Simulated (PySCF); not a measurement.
Gas-phase reaction: 2 C4H6 (butadiene) → 2 C2H2 (acetylene) + C4H8 (1-butene)

Energies from PySCF, thermal terms from the rigid-rotor harmonic-oscillator model, ideal gas at 1 bar. Table values come from the NASA 1993 polynomials. † marks an energy on the PBE0/def2-TZVP geometry and frequencies; other levels use their own. All species are closed-shell singlets. B3LYP is the form with VWN-RPA correlation.

Levels: a) PBE/def2-SVP; b) ωB97M-V/def2-TZVP†; c) B3LYP/def2-TZVP†; d) PBE0/def2-TZVP; e) LDA/def2-TZVP†.

Order the levels by the distance of their ΔH°(298 K) from the table for this reaction, closest first.

b (+5 kJ), c (+17 kJ), d (+40 kJ), a (+61 kJ), e (+77 kJ)

The table gives 236 kJ. The order holds for this reaction alone, and for the 1993 entries, some of which have been revised since.
